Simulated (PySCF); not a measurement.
Isomers of C3H7N. Theory: TDDFT PBE0/def2-SVPD, vertical, gas phase, core orbitals frozen in the response (PySCF). Geometries: GFN2-xTB; one conformer of each isolated species. Triplets are in the Tamm–Dancoff approximation.

A. `NC1CC1`
B. `CC(C)=N`
C. `C=CCN`
D. `C=NCC`

Lowest singlet levels (six at most, fewer where fewer were computed) with oscillator strengths:

1. 4.90 eV (f 0.001); 7.05 eV (f 0.035); 7.60 eV (f 0.011); 7.85 eV (f 0.246); 8.01 eV (f 0.029); 8.08 eV (f 0.060); T1 4.04 eV
2. 5.92 eV (f 0.017); 6.63 eV (f 0.010); 7.35 eV (f 0.059); 7.42 eV (f 0.171); 7.58 eV (f 0.032); 7.70 eV (f 0.184); T1 4.46 eV
3. 5.43 eV (f 0.002); 6.71 eV (f 0.040); 7.77 eV (f 0.012); 8.02 eV (f 0.001); 8.03 eV (f 0.028); 8.51 eV (f 0.173); T1 4.60 eV
4. 6.02 eV (f 0.022); 6.69 eV (f 0.006); 6.88 eV (f 0.005); 7.12 eV (f 0.007); 7.85 eV (f 0.017); 8.12 eV (f 0.006); T1 5.77 eV

Question: Which spectrum belongs to which structure?

Answer: 1 = D, 2 = C, 3 = B, 4 = A.
- A: S1 at 6.02 eV, HOMO→LUMO (95%); Löwdin shares by element: HOMO nitrogen 49%, carbon 31% or more, hydrogen 5% or more (atoms not listed hold the other 15%); LUMO carbon 28% or more, hydrogen 11% or more, nitrogen 11% (atoms not listed hold the other 50%); HOMO -6.45 and LUMO 0.91 eV.
- B: S1 at 5.43 eV, HOMO→LUMO (99%); Löwdin shares by element: HOMO nitrogen 62%, carbon 20% or more, hydrogen 8% or more; LUMO carbon 47%, nitrogen 34% (atoms not listed hold the other 19%); HOMO -7.23 and LUMO 0.22 eV; point group Cs.
- C: S1 at 5.92 eV, HOMO→LUMO (95%); Löwdin shares by element: HOMO nitrogen 58%, carbon 13% or more, hydrogen 12% or more (atoms not listed hold the other 17%); LUMO carbon 69%, hydrogen 6% or more (atoms not listed hold the other 25%); HOMO -6.97 and LUMO 0.22 eV.
- D: S1 at 4.90 eV, HOMO→LUMO (99%); Löwdin shares by element: HOMO nitrogen 59%, carbon 25% or more, hydrogen 6% or more; LUMO carbon 38% or more, nitrogen 36%, hydrogen 16% or more; HOMO -7.21 and LUMO -0.26 eV.
A and C have S1 within 0.10 eV of each other; their strongest listed levels stand at 6.02 eV (f 0.022) and 7.70 eV (f 0.184).

Timing: 4 timed runs behind this (TDDFT PBE0/def2-SVPD; inputs of 11 atoms) took 8 to 18 s of wall time each, on one thread of Arm Neoverse N1 (where recorded). Some hosts were shared with other jobs, which can slow a run.
